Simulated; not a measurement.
A first try at a rigid scan of one bond length of H₅NOSi, SMILES N[SiH2]O, using the Python package of the program (0.2.0).

`scan_h5nosi.py`:
```python
'''Stretching a bond of H5NOSi, the rest held rigid.'''

from dataclasses import dataclass

import dft as az
import numpy as np


@dataclass
class Options:
    basis: str = 'def2-SVP'
    xc: str = 'cam_b3lyp'
    mesh: tuple[int, ...] = (2, 2, 2)


opts = Options()

GEOMETRY = '''
N    -0.77260    0.74390   -0.75540
Si    0.49040    0.19960    0.10790
O    -0.07740   -1.26400    0.61310
H    -0.96790    0.11420   -1.48800
H    -1.62450    0.78260   -0.16520
H     0.74770    1.09520    1.26290
H     1.67300    0.02640   -0.78680
H     0.62350   -1.75510    1.15570
'''

mol = az.Crystal.molecule()
for line in GEOMETRY.strip().splitlines():
    symbol, *xyz = line.split()
    mol = mol.atom(symbol, [float(v) for v in xyz])

symbols = [site.symbol for site in mol.cartesian_sites]
start = np.array([site.position_ang for site in mol.cartesian_sites])
axis = (start[3] - start[0]) / np.linalg.norm(start[3] - start[0])
moving = [3]
lengths, energies = [0.867, 0.907, 0.946, 0.986, 1.025, 1.064, 1.104, 1.163], []
for length in lengths:
    xyz = start.copy()
    xyz[moving] += (length - np.linalg.norm(start[3] - start[0])) * axis
    point = az.Crystal.molecule()
    for symbol, place in zip(symbols, xyz):
        point = point.atom(symbol, place.tolist())
    setup = (
        point.calculation()
        .basis(gaussian=opts.basis)
        .functional(opts.xc)
        .kpoints(*opts.mesh)
    )
    summary = setup.run(threads=1).report
    energies.append(summary['free_energy_ev'])
    print(f'r = {length:6.3f} A  E = {energies[-1]:.5f} eV  <S^2> = {abs(summary["mean_field"]["state"]["spin_squared"]):.3f}')

# quartic fit about the minimum
fit = np.polynomial.Polynomial.fit(lengths, np.array(energies) - min(energies), 4).convert()
roots = [r.real for r in fit.deriv().roots() if abs(r.imag) < 1e-9 and fit.deriv(2)(r.real) > 0]
r_e = min(roots, key=lambda r: abs(r - lengths[int(np.argmin(energies))]))
print(f'minimum of the fit at {r_e:.4f} A, force constant {fit.deriv(2)(r_e):.2f} eV/A^2')
```

```console
$ python scan_h5nosi.py
Traceback (most recent call last):
  File "scan_h5nosi.py", line 51, in <module>
    summary = setup.run(threads=1).report
              ~~~~~~~~~^^^^^^^^^^^
  ...
dft.RefusalError: invalid value for `basis.gaussian`: such a run doesn't read kpoints; remove what it names
```
(Library frames cut from the traceback.)

What is wrong, and how is it mended?

The fault: a molecule in a Gaussian basis takes no k-points. The correction:

```diff
--- before
+++ after
@@ -12,3 +12,2 @@
     xc: str = 'cam_b3lyp'
-    mesh: tuple[int, ...] = (2, 2, 2)
 
@@ -48,3 +47,2 @@
         .functional(opts.xc)
-        .kpoints(*opts.mesh)
     )
```

After the fix:

Running `python scan_h5nosi.py` prints:
```text
r =  0.867 A  E = -11490.10476 eV  <S^2> = 0.000
r =  0.907 A  E = -11490.47201 eV  <S^2> = 0.000
r =  0.946 A  E = -11490.69191 eV  <S^2> = 0.000
r =  0.986 A  E = -11490.80623 eV  <S^2> = 0.000
r =  1.025 A  E = -11490.83264 eV  <S^2> = 0.000
r =  1.064 A  E = -11490.79347 eV  <S^2> = 0.000
r =  1.104 A  E = -11490.70038 eV  <S^2> = 0.000
r =  1.163 A  E = -11490.49083 eV  <S^2> = 0.000
minimum of the fit at 1.0194 A, force constant 44.29 eV/A^2
```

Total energies depend on the basis set; only differences at equal settings carry meaning. The rest of the molecule is held rigid at a force-field or estimated start geometry, and the basis set is modest; single-reference methods fail as a bond breaks. The orbitals are restricted, so S² is zero by construction. Timing: 6.4 s on 1 thread of Intel(R) Xeon(R) Platinum 8559C (Emerald Rapids), on a shared host, peak memory 0.22 GiB.
